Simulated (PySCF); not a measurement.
A run for PySCF: U-HF/6-31G* on FHO (SMILES OF), a point of a bond scan (R = 1.715 Å).

```python
from pyscf import gto, scf, dft, mp
from pyscf.data.elements import chemcore

mol = gto.M(
    atom='''
    O    -0.59212445    0.38933346    0.00000000
    F     0.90811052   -0.44232630    0.00000000
    H    -1.18564668   -0.38122069    0.00000000
    ''',
    basis='6-31g*',
    cart=True,
    charge=0, spin=0, verbose=3, max_memory=1800)
mf = scf.UHF(mol)
mf.conv_tol = 1e-8
mf.max_cycle = 100
mf.init_guess_breaksym = True
mf.kernel()
if not mf.converged:
    mf = mf.newton().run(mf.mo_coeff, mf.mo_occ)
for _ in range(4):
    mo, _, stable, _ = mf.stability(return_status=True)
    if stable:
        break
    mf.kernel(mf.make_rdm1(mo, mf.mo_occ))
```

Program output:

```
converged SCF energy = -174.675593669107  <S^2> = 8.5635172e-08  2S+1 = 1.0000002
<class 'pyscf.scf.uhf.UHF'> wavefunction has an internal instability
converged SCF energy = -174.732942051682  <S^2> = 0.75770862  2S+1 = 2.0076938
<class 'pyscf.scf.uhf.UHF'> wavefunction is stable in the internal stability analysis
```

The calculation finished and met its thresholds. Its determinant has ⟨S²⟩ = 0.76, a mixture of spin states.

Cost: around 0.7 core-seconds (rough).
